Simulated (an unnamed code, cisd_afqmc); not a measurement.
Species: C, charge 0, triplet.

Quantity: electron affinity (C- (quartet) against C (triplet)), in eV. UHF or UKS for unpaired electrons; spin-orbit terms are left out. Correlated methods leave the cores frozen. Rows without X2C or -DK are non-relativistic. AFQMC is phaseless with a CISD trial state; ± is one standard error, without the phaseless bias. Outlying blocks are dropped, and bars are widened where a walk drifts. Over all cases where full CI ran beside it in this data, AFQMC minus full CI had a median of +0.1 mEh and passed +0.4 mEh in a tenth of the cases. CBS(X,Y): correlation extrapolated as X^-3, Hartree-Fock from the larger set. A bracket is a step between two methods taken in the basis named. Functionals run without relativity, which enters their misses. Double hybrids freeze cores in their MP2 part. '+ core + X2C': CCSD(T) terms for core correlation (cc-pwCVTZ) and scalar relativity (cc-pVTZ-DK). Full CI freezes restricted core orbitals, also for open shells; the composite that ends in it estimates full CI at the basis-set limit. def2-TZVPD holds few diffuse functions, which lowers the functionals' binding of the extra electron.

Measured: 1.26 eV (pymatgen's periodic table).

```tsv
level	program	electron affinity (eV)	error against that value
HF/aug-cc-pVDZ	unnamed code	0.47	-0.79
PBE/def2-TZVPD	unnamed code	1.20	-0.06
r2SCAN/def2-TZVPD	unnamed code	1.22	-0.04
PBE0/def2-TZVPD	unnamed code	1.13	-0.13
B2PLYP/def2-TZVPD	unnamed code	0.93	-0.33
B2GP-PLYP/def2-TZVPD	unnamed code	0.93	-0.33
MP2/aug-cc-pVDZ	unnamed code	1.19	-0.07
MP2/aug-cc-pVTZ	unnamed code	1.27	0.01
MP2/aug-cc-pVQZ	unnamed code	1.29	0.03
MP2/CBS(aug-cc-pVTZ,aug-cc-pVQZ)	unnamed code	1.30	0.04
CCSD/CBS(aug-cc-pVTZ,aug-cc-pVQZ)	unnamed code	1.17	-0.09
FCI/aug-cc-pVTZ	unnamed code	1.23	-0.03
CCSD(T)/CBS(aug-cc-pVTZ,aug-cc-pVQZ) + [AFQMC/CISD - CCSD(T)]/aug-cc-pVDZ + core + X2C	unnamed code + cisd_afqmc	1.27 ± 0.01	0.01
CCSD(T)/CBS(aug-cc-pVTZ,aug-cc-pVQZ) + [AFQMC/CISD - CCSD(T)]/aug-cc-pVTZ + core + X2C	unnamed code + cisd_afqmc	1.25 ± 0.01	-0.01
CCSD(T)/CBS(aug-cc-pVTZ,aug-cc-pVQZ) + [CCSDT(Q) - CCSD(T)]/aug-cc-pVQZ + [FCI - CCSDT(Q)]/aug-cc-pVTZ + core + X2C	unnamed code	1.27	0.01
```

The unnamed code is a program for electronic structure.
